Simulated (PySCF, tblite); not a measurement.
# C3H4O2: Lewis adducts, NMR shifts, part 2 of 4

tblite 0.8.0 and PySCF 2.14.0. Atoms count from 0.

## 13. Single point (C₃H₄O₂): wB97X-D3(BJ)/ma-def2-TZVP in dichloromethane

Geometry: PBE0-D3(BJ)/ma-def2-SVP.

What the job is given:

```
{"job": {"kind": "sp", "xc": "wB97X", "basis": "ma-def2-TZVP", "d3": "d3bj", "grid": 2, "solvent": "dichloromethane"}, "charge": 0, "multiplicity": 1}
O      2.312301    -0.340154    -0.263731
C      1.132519    -0.292511    -0.147165
C      0.065766     0.766593     0.081713
C     -0.880463    -0.432392     0.023467
O      0.244216    -1.322126    -0.189189
H      0.151436     1.284186     1.046755
H     -0.014154     1.502282    -0.730027
H     -1.571969    -0.467747    -0.829741
H     -1.406537    -0.685072     0.954454
```

What it wrote:

```text
final grid: 77528 points
cycle   1  E = -267.3551690494  dE = -1.374e-03  |g| = 3.440e-02  |ddm| = 1.932e-01
cycle   2  E = -267.3552177012  dE = -4.865e-05  |g| = 3.845e-02  |ddm| = 6.321e-02
cycle   3  E = -267.3554606554  dE = -2.430e-04  |g| = 4.636e-03  |ddm| = 1.989e-02
cycle   4  E = -267.3554699082  dE = -9.253e-06  |g| = 2.967e-03  |ddm| = 1.540e-02
cycle   5  E = -267.3554720308  dE = -2.123e-06  |g| = 7.246e-04  |ddm| = 4.225e-03
cycle   6  E = -267.3554721704  dE = -1.396e-07  |g| = 2.145e-04  |ddm| = 1.048e-03
cycle   7  E = -267.3554721889  dE = -1.853e-08  |g| = 6.156e-05  |ddm| = 4.003e-04
cycle   8  E = -267.3554721914  dE = -2.510e-09  |g| = 1.382e-05  |ddm| = 2.270e-04
converged SCF energy = -267.3554721914
```

Run time: 7.2 s. Hardware: 1 thread of Arm Neoverse V2, shared host; peak memory 0.9 GiB.

## 14. Relaxing the molecule with GFN2-xTB

This step treats C3H4FO2−, `[O-][C@@]1(F)CCO1`.

What the job is given:

```
{"job": {"kind": "relax", "xc": "GFN2-xTB", "basis": "xTB"}, "charge": -1, "multiplicity": 1}
O      2.328500    -0.346300    -0.269000
C      1.121800    -0.283900    -0.170200
C      0.083200     0.759000     0.084900
C     -0.883000    -0.417800     0.002900
O      0.241000    -1.326000    -0.177900
H      0.140400     1.282500     1.038000
H     -0.013700     1.508100    -0.741000
H     -1.560500    -0.458700    -0.824700
H     -1.397500    -0.691900     0.953200
F      1.524100    -0.589600     1.129300
```

What it wrote:

```text
step      E/eV     max force
  0    -580.47412   20.878
  1    -584.73116    6.671
  2    -585.70252    3.047
  3    -585.98040    1.070
  4    -586.07034    0.771
  5    -586.10289    0.621
  6    -586.13760    0.374
  7    -586.14689    0.300
  8    -586.15483    0.217
  9    -586.15948    0.217
 10    -586.16416    0.190
 11    -586.16743    0.180
 12    -586.17003    0.153
 13    -586.17191    0.136
 14    -586.17332    0.122
 15    -586.17434    0.078
 16    -586.17499    0.065
 17    -586.17537    0.054
 18    -586.17564    0.051
 19    -586.17586    0.041
 20    -586.17604    0.038
 21    -586.17617    0.040
 22    -586.17626    0.034
 23    -586.17633    0.021
 24    -586.17638    0.024
 25    -586.17643    0.022
 26    -586.17649    0.031
 27    -586.17658    0.031
 28    -586.17669    0.034
 29    -586.17682    0.035
 30    -586.17698    0.046
 31    -586.17716    0.054
 32    -586.17735    0.053
 33    -586.17755    0.047
 34    -586.17775    0.044
 35    -586.17787    0.029
 36    -586.17792    0.015
 37    -586.17793    0.009
```

Relaxation path: (not every step is listed)

| step | energy from step 0 (eV) | largest force (eV/Å) |
| --- | --- | --- |
| 0 | 0.0000 | 20.8783 |
| 1 | -4.2570 | 6.6713 |
| 2 | -5.2284 | 3.0466 |
| 3 | -5.5063 | 1.0703 |
| 4 | -5.5962 | 0.7715 |
| 5 | -5.6288 | 0.6208 |
| 6 | -5.6635 | 0.3735 |
| 7 | -5.6728 | 0.3000 |
| 8 | -5.6807 | 0.2170 |
| 10 | -5.6900 | 0.1900 |
| 12 | -5.6959 | 0.1526 |
| 14 | -5.6992 | 0.1223 |
| 16 | -5.7009 | 0.0648 |
| 18 | -5.7015 | 0.0508 |
| 20 | -5.7019 | 0.0380 |
| 22 | -5.7021 | 0.0337 |
| 24 | -5.7023 | 0.0238 |
| 26 | -5.7024 | 0.0307 |
| 28 | -5.7026 | 0.0335 |
| 30 | -5.7029 | 0.0458 |
| 32 | -5.7032 | 0.0525 |
| 33 | -5.7034 | 0.0469 |
| 34 | -5.7036 | 0.0441 |
| 35 | -5.7038 | 0.0286 |
| 36 | -5.7038 | 0.0149 |
| 37 | -5.7038 | 0.0090 |

Close pairs (by a distance rule), those that changed most:

```
 bond  before (Å)  after (Å)  change (Å)
C1–F9       1.394      1.552      +0.158
C1–O4       1.364      1.478      +0.113
C1–C2       1.494      1.573      +0.080
C3–O4       1.456      1.412      -0.044
C2–H6       1.119      1.088      -0.031
C3–H7       1.070      1.101      +0.030
C3–H8       1.115      1.101      -0.014
O0–C1       1.212      1.220      +0.008
```

The end geometry stands in the next job.

## 15. Infrared spectrum with GFN2-xTB

What the job is given:

```
{"job": {"kind": "ir", "xc": "GFN2-xTB", "basis": "xTB"}, "charge": -1, "multiplicity": 1}
O      2.226552    -0.255872    -0.681475
C      1.221871    -0.329414     0.006530
C      0.084656     0.752600     0.113035
C     -0.853899    -0.436623    -0.017383
O      0.191293    -1.361715    -0.231203
H      0.047156     1.303104     1.049264
H      0.082931     1.431044    -0.738002
H     -1.548650    -0.406808    -0.870497
H     -1.422685    -0.673098     0.894667
F      1.555066    -0.587765     1.500535
```

What it wrote:

```text
mode    cm-1     km/mol
  1     109.2      0.18
  2     304.3      6.68
  3     390.0     22.82
  4     397.8     95.29
  5     511.0     13.15
  6     547.9    156.81
  7     719.1    138.28
  8     780.9    144.95
  9     832.3    103.53
 10     869.5     65.16
 11     983.0    106.29
 12    1057.6      3.60
 13    1079.2     74.36
 14    1137.7      6.19
 15    1167.4      5.33
 16    1179.8      3.83
 17    1273.2     27.16
 18    1447.8      2.15
 19    1494.0     24.37
 20    1649.8    847.53
 21    2812.5    132.70
 22    2859.6    133.16
 23    2995.3     81.82
 24    3008.5     68.94
ZPE 177.092  H(298)-E 194.018  G(298)-E 101.250 kJ/mol  S 311.15 J/(mol K)
```

The strongest bands and the atoms that carry them (share of the mass-weighted mode):

| cm⁻¹ | km/mol | atoms |
| --- | --- | --- |
| 548 | 156.8 | C1 35 %, O0 27 %, O4 11 % |
| 719 | 138.3 | C1 42 %, O0 25 % |
| 781 | 144.9 | O4 21 %, C1 20 %, H6 14 %, H8 13 % |
| 832 | 103.5 | C1 30 %, H7 15 %, H5 13 %, O4 10 % |
| 983 | 106.3 | H6 31 %, H5 24 %, C1 19 %, C2 14 % |
| 1650 | 847.5 | C1 62 %, O0 36 % |
| 2812 | 132.7 | H7 49 %, H8 42 % |
| 2860 | 133.2 | H8 52 %, H7 45 % |

## 16. Optimising the geometry at PBE0-D3(BJ)/ma-def2-SVP

This step treats C3H4FO2−, `[O-][C@@]1(F)CCO1`.

Settings changed since step 15:

```diff
@@ -1,2 +1,2 @@
-{"job": {"kind": "ir", "xc": "GFN2-xTB", "basis": "xTB"}, "charge": -1, "multiplicity": 1}
+{"job": {"xc": "PBE0", "basis": "ma-def2-SVP", "d3": "d3bj", "grid": 1, "kind": "geom"}, "charge": -1, "multiplicity": 1}
 O      2.226552    -0.255872    -0.681475
```

What it wrote:

```text
step   0  E = -366.39664098  max force = 0.015130
step   1  E = -366.39767824  max force = 0.002553
step   2  E = -366.39774173  max force = 0.000679
step   3  E = -366.39774937  max force = 0.000995
step   4  E = -366.39776038  max force = 0.000273
optimisation converged
```

Wall time 25 s (1 thread of Arm Neoverse V2, shared host); peak memory 0.51 GiB.

Relaxation path:

```
step  energy from step 0 (eV)  largest force component (eV/Å)
   0                   0.0000                          0.7780
   1                  -0.0282                          0.1313
   2                  -0.0300                          0.0349
   3                  -0.0302                          0.0512
   4                  -0.0305                          0.0140
```

Distances of close pairs at the start and the end, largest changes first:

| bond | before (Å) | after (Å) | change (Å) |
| --- | --- | --- | --- |
| C1–F9 | 1.552 | 1.515 | -0.037 |
| C1–O4 | 1.478 | 1.503 | +0.025 |
| C2–H5 | 1.087 | 1.099 | +0.013 |
| C2–H6 | 1.088 | 1.100 | +0.012 |
| C3–H8 | 1.101 | 1.110 | +0.010 |
| O0–C1 | 1.220 | 1.229 | +0.009 |
| C1–C2 | 1.573 | 1.565 | -0.008 |
| C3–H7 | 1.101 | 1.108 | +0.008 |

The final coordinates are the input of the step that follows.

```csv
at the end point,value
point group (found at 0.08 Å tolerance),C1
"rotational constants (GHz, main isotopes)","5.732, 3.592, 3.296"
```

## 17. Harmonic vibrations (C₃H₄FO₂−): PBE0-D3(BJ)/ma-def2-SVP

What the job is given:

```
{"job": {"xc": "PBE0", "basis": "ma-def2-SVP", "d3": "d3bj", "grid": 2, "kind": "hessian"}, "charge": -1, "multiplicity": 1}
O      2.302381    -0.010610    -0.531485
C      1.256640    -0.195427     0.086346
C     -0.000154     0.737173     0.099808
C     -0.796832    -0.550873    -0.063934
O      0.354568    -1.331065    -0.306508
H     -0.153017     1.327752     1.014430
H     -0.007363     1.382836    -0.790608
H     -1.508985    -0.583258    -0.912543
H     -1.338733    -0.861516     0.853853
F      1.477270    -0.485861     1.557071
```

What it wrote:

```text
coarse grid: 9000 points
cycle   1  E = -366.1157702277  dE =  7.950e-01  |g| = 1.042e+00  |ddm| = 3.492e+00
cycle   2  E = -365.6201972891  dE =  4.956e-01  |g| = 1.893e+00  |ddm| = 1.159e+01
cycle   3  E = -366.3202270487  dE = -7.000e-01  |g| = 2.534e-01  |ddm| = 1.072e+01
cycle   4  E = -366.3314217815  dE = -1.119e-02  |g| = 1.052e-01  |ddm| = 3.698e-01
cycle   5  E = -366.3332112328  dE = -1.789e-03  |g| = 2.814e-02  |ddm| = 1.358e-01
cycle   6  E = -366.3333779526  dE = -1.667e-04  |g| = 6.509e-03  |ddm| = 4.264e-02
cycle   7  E = -366.3333852085  dE = -7.256e-06  |g| = 2.759e-03  |ddm| = 1.349e-02
final grid: 89136 points
cycle   8  E = -366.3977211236  dE = -5.561e-06  |g| = 1.416e-02  |ddm| = 4.539e-02
cycle   9  E = -366.3976512904  dE =  6.983e-05  |g| = 2.404e-02  |ddm| = 3.827e-02
cycle  10  E = -366.3977580479  dE = -1.068e-04  |g| = 1.101e-03  |ddm| = 2.661e-02
cycle  11  E = -366.3977583009  dE = -2.530e-07  |g| = 2.678e-04  |ddm| = 1.565e-03
cycle  12  E = -366.3977583112  dE = -1.027e-08  |g| = 1.105e-04  |ddm| = 4.300e-04
cycle  13  E = -366.3977583135  dE = -2.257e-09  |g| = 2.970e-05  |ddm| = 1.802e-04
cycle  14  E = -366.3977583136  dE = -1.296e-10  |g| = 1.705e-05  |ddm| = 5.753e-05
cycle  15  E = -366.3977583136  dE = -5.218e-11  |g| = 1.508e-06  |ddm| = 1.809e-05
converged SCF energy = -366.3977583136

mode    cm-1
  1     133.9
  2     313.0
  3     411.7
  4     440.5
  5     494.6
  6     603.9
  7     732.4
  8     761.5
  9     867.8
 10     916.2
 11    1017.7
 12    1056.4
 13    1094.7
 14    1167.1
 15    1181.4
 16    1204.4
 17    1328.2
 18    1435.6
 19    1496.1
 20    1682.5
 21    2976.4
 22    3015.5
 23    3085.1
 24    3162.3
ZPE 182.901  H(298)-E 199.384  G(298)-E 107.483 kJ/mol  S 308.24 J/(mol K)
```

Run time: 3.7 min. Hardware: 1 thread of Arm Neoverse V2, shared host; peak memory 1.8 GiB.

Zero-point energy 182.90 kJ/mol (xTB gave 177.09).

## 18. Single point (C3H4FO2−): wB97X-D3(BJ)/ma-def2-TZVP

Geometry: PBE0-D3(BJ)/ma-def2-SVP.

Settings changed since step 17:

```diff
@@ -1,2 +1,2 @@
-{"job": {"xc": "PBE0", "basis": "ma-def2-SVP", "d3": "d3bj", "grid": 2, "kind": "hessian"}, "charge": -1, "multiplicity": 1}
+{"job": {"kind": "sp", "xc": "wB97X", "basis": "ma-def2-TZVP", "d3": "d3bj", "grid": 2}, "charge": -1, "multiplicity": 1}
 O      2.302381    -0.010610    -0.531485
```

What it wrote:

```text
coarse grid: 9000 points
cycle   1  E = -367.0150115417  dE =  9.870e-01  |g| = 1.187e+00  |ddm| = 2.299e+00
cycle   2  E = -366.9328288697  dE =  8.218e-02  |g| = 1.474e+00  |ddm| = 1.773e+00
cycle   3  E = -367.2750718771  dE = -3.422e-01  |g| = 8.590e-02  |ddm| = 9.901e-01
cycle   4  E = -367.2758900336  dE = -8.182e-04  |g| = 6.314e-02  |ddm| = 1.176e-01
cycle   5  E = -367.2765466338  dE = -6.566e-04  |g| = 1.211e-02  |ddm| = 4.918e-02
cycle   6  E = -367.2765763524  dE = -2.972e-05  |g| = 4.169e-03  |ddm| = 2.199e-02
cycle   7  E = -367.2765809361  dE = -4.584e-06  |g| = 6.791e-04  |ddm| = 7.710e-03
final grid: 89136 points
cycle   8  E = -367.2776690151  dE = -5.652e-05  |g| = 9.786e-03  |ddm| = 4.599e-02
cycle   9  E = -367.2776618465  dE =  7.169e-06  |g| = 1.191e-02  |ddm| = 1.002e-02
cycle  10  E = -367.2776825204  dE = -2.067e-05  |g| = 4.425e-04  |ddm| = 5.793e-03
cycle  11  E = -367.2776825574  dE = -3.693e-08  |g| = 2.245e-04  |ddm| = 6.384e-04
cycle  12  E = -367.2776825672  dE = -9.830e-09  |g| = 6.977e-05  |ddm| = 2.478e-04
converged SCF energy = -367.2776825672
```

Run time: 11 s. Hardware: 1 thread of Arm Neoverse V2, shared host; peak memory 0.95 GiB.

## 19. Single point (C3H4FO2−): wB97X-D3(BJ)/ma-def2-TZVP in dichloromethane

Geometry: PBE0-D3(BJ)/ma-def2-SVP.

Settings changed since step 18:

```diff
@@ -1,2 +1,2 @@
-{"job": {"kind": "sp", "xc": "wB97X", "basis": "ma-def2-TZVP", "d3": "d3bj", "grid": 2}, "charge": -1, "multiplicity": 1}
+{"job": {"kind": "sp", "xc": "wB97X", "basis": "ma-def2-TZVP", "d3": "d3bj", "grid": 2, "solvent": "dichloromethane"}, "charge": -1, "multiplicity": 1}
 O      2.302381    -0.010610    -0.531485
```

What it wrote:

```text
final grid: 89136 points
cycle   1  E = -367.3698173278  dE = -3.243e-03  |g| = 3.696e-02  |ddm| = 4.258e-01
cycle   2  E = -367.3701184383  dE = -3.011e-04  |g| = 3.203e-02  |ddm| = 1.328e-01
cycle   3  E = -367.3702966504  dE = -1.782e-04  |g| = 6.468e-03  |ddm| = 2.878e-02
cycle   4  E = -367.3703154722  dE = -1.882e-05  |g| = 3.844e-03  |ddm| = 3.007e-02
cycle   5  E = -367.3703197115  dE = -4.239e-06  |g| = 6.933e-04  |ddm| = 1.133e-02
cycle   6  E = -367.3703198560  dE = -1.445e-07  |g| = 3.604e-04  |ddm| = 1.804e-03
cycle   7  E = -367.3703198853  dE = -2.935e-08  |g| = 7.643e-05  |ddm| = 6.691e-04
cycle   8  E = -367.3703198883  dE = -3.004e-09  |g| = 2.131e-05  |ddm| = 4.951e-04
converged SCF energy = -367.3703198883
```

Run time: 12 s. Hardware: 1 thread of Arm Neoverse V2, shared host; peak memory 1.1 GiB.

## 20. Lewis adducts: wB97X-D3(BJ)/ma-def2-TZVP

This step combines the energies above: geometries from PBE0-D3(BJ)/ma-def2-SVP, zero-point and thermal terms from PBE0-D3(BJ)/ma-def2-SVP.

What the job is given:

```
{"job": {"kind": "la", "atoms": [1], "partners": ["H-", "F-"], "geom": {"xc": "PBE0", "basis": "ma-def2-SVP", "d3": "d3bj", "grid": 1}, "hess": 1, "level": {"xc": "wB97X", "basis": "ma-def2-TZVP", "d3": "d3bj", "solvents": ["dichloromethane"]}}, "charge": 0, "multiplicity": 1}
O      2.312301    -0.340154    -0.263731
C      1.132519    -0.292511    -0.147165
C      0.065766     0.766593     0.081713
C     -0.880463    -0.432392     0.023467
O      0.244216    -1.322126    -0.189189
H      0.151436     1.284186     1.046755
H     -0.014154     1.502282    -0.730027
H     -1.571969    -0.467747    -0.829741
H     -1.406537    -0.685072     0.954454
```

Output (the driver's rows laid out field by field):

```text
Lewis adducts, wB97X-D3(BJ)/ma-def2-TZVP // PBE0-D3(BJ)/ma-def2-SVP

row 1
  formula                 C3H5O2
  charge                  -1
  multiplicity            1
  smiles                  [O-][C@H]1CCO1
  kept                    yes
  pieces                  1
  point_group             C1
  partner                 H-
  start_atom              1
  bound_to                1 C 1.136
  nearest                 1 C 1.136
  parent_bonds_kept       yes
  electronic              160.63
  enthalpy                146.39
  free_energy             117.05
  solution                dichloromethane 70.23
  partner_charge          0.01

row 2
  formula                 C3H4FO2
  charge                  -1
  multiplicity            1
  smiles                  [O-][C@@]1(F)CCO1
  kept                    yes
  pieces                  1
  point_group             C1
  partner                 F-
  start_atom              1
  bound_to                1 C 1.515
  nearest                 1 C 1.515
  parent_bonds_kept       yes
  electronic              80.74
  enthalpy                83.07
  free_energy             46.8
  solution                dichloromethane -28.01
  partner_charge          -0.499
```

Wall time 11 min (1 thread of Arm Neoverse V2, shared host).

Some single points behind these values are not shown above.

Energy given off on binding (kJ/mol, gas phase, 298 K for the thermal columns):

| partner | nearest atom | electronic | enthalpy | free energy |
| --- | --- | --- | --- | --- |
| H- | C1, 1.14 Å | 160.6 | 146.4 | 117.0 |
| F- | C1, 1.51 Å | 80.7 | 83.1 | 46.8 |

Enthalpies in a continuum (kJ/mol, same sign): dichloromethane: H- 70.2, F- -28.0.

## 21. NMR shifts: GIAO PBE0/pcSseg-1

What the job is given:

```
{"job": {"kind": "nmr", "xc": "PBE0", "basis": "pcSseg-1", "pop": false}, "charge": 0, "multiplicity": 1}
O      2.312301    -0.340154    -0.263731
C      1.132519    -0.292511    -0.147165
C      0.065766     0.766593     0.081713
C     -0.880463    -0.432392     0.023467
O      0.244216    -1.322126    -0.189189
H      0.151436     1.284186     1.046755
H     -0.014154     1.502282    -0.730027
H     -1.571969    -0.467747    -0.829741
H     -1.406537    -0.685072     0.954454
```

With the program's defaults for keys left out, this is: GIAO PBE0/pcSseg-1 NMR shielding, non-relativistic, gas phase.

What it wrote:

```text
coarse grid: 7912 points
cycle   1  E = -266.6422443830  dE =  9.291e-01  |g| = 8.667e-01  |ddm| = 2.655e+00
cycle   2  E = -266.2847236411  dE =  3.575e-01  |g| = 1.646e+00  |ddm| = 1.834e+00
cycle   3  E = -266.7719157577  dE = -4.872e-01  |g| = 2.344e-01  |ddm| = 1.371e+00
cycle   4  E = -266.7812976441  dE = -9.382e-03  |g| = 9.201e-02  |ddm| = 1.925e-01
cycle   5  E = -266.7826382141  dE = -1.341e-03  |g| = 2.254e-02  |ddm| = 5.592e-02
cycle   6  E = -266.7827511802  dE = -1.130e-04  |g| = 4.679e-03  |ddm| = 1.768e-02
cycle   7  E = -266.7827553471  dE = -4.167e-06  |g| = 1.025e-03  |ddm| = 3.268e-03
final grid: 77528 points
cycle   8  E = -266.8347271148  dE = -2.053e-06  |g| = 1.372e-02  |ddm| = 1.881e-02
cycle   9  E = -266.8346616448  dE =  6.547e-05  |g| = 2.348e-02  |ddm| = 2.208e-02
cycle  10  E = -266.8347600906  dE = -9.845e-05  |g| = 1.996e-03  |ddm| = 1.471e-02
cycle  11  E = -266.8347607882  dE = -6.976e-07  |g| = 3.612e-04  |ddm| = 1.241e-03
cycle  12  E = -266.8347608094  dE = -2.121e-08  |g| = 1.234e-04  |ddm| = 2.843e-04
cycle  13  E = -266.8347608128  dE = -3.366e-09  |g| = 1.345e-05  |ddm| = 9.956e-05
cycle  14  E = -266.8347608128  dE = -4.138e-11  |g| = 4.129e-06  |ddm| = 1.454e-05
converged SCF energy = -266.8347608128

GIAO shielding tensors (ppm)
atom      isotropic    diamagn.    paramagn.     s11        s22        s33       span
  0 O     -102.452     398.315    -500.767   -335.851   -180.124    208.619    544.470
  1 C       15.319     250.294    -234.974    -93.069     69.282     69.744    162.813
  2 C      143.795     254.166    -110.371    106.047    152.137    173.201     67.154
  3 C      126.304     247.292    -120.989     93.029    122.631    163.251     70.222
  4 O       39.705     400.730    -361.024   -178.471     68.660    228.926    407.397
  5 H       28.041      29.401      -1.360     25.406     26.507     32.210      6.804
  6 H       28.043      29.387      -1.344     25.405     26.506     32.218      6.813
  7 H       27.298      28.859      -1.561     25.084     25.457     31.353      6.269
  8 H       27.299      28.869      -1.570     25.086     25.456     31.354      6.269
```

Wall time 5.1 s (1 thread of Arm Neoverse V2, shared host); peak memory 0.51 GiB.

No reference compound was run at this level, so shieldings alone are listed. Atoms listed in one row are averaged.

```
 atoms                             environment  σ (ppm)
    C1                   ester carbonyl carbon     15.3
    C3                     sp3 CH2 bonded to O    126.3
    C2                 sp3 CH2 α to a carbonyl    143.8
H7, H8      hydrogen on an sp3 CH2 bonded to O    27.30
H5, H6  hydrogen on an sp3 CH2 α to a carbonyl    28.04
    O0                   ester carbonyl oxygen   -102.5
    O4                     ester alkoxy oxygen     39.7
```

Ring of atoms C1, C2, C3, O4: NICS(0) -2.9, NICS(1) -1.9, NICS(1)zz -1.8 ppm (means of both faces).

[end of part 2 of 4]
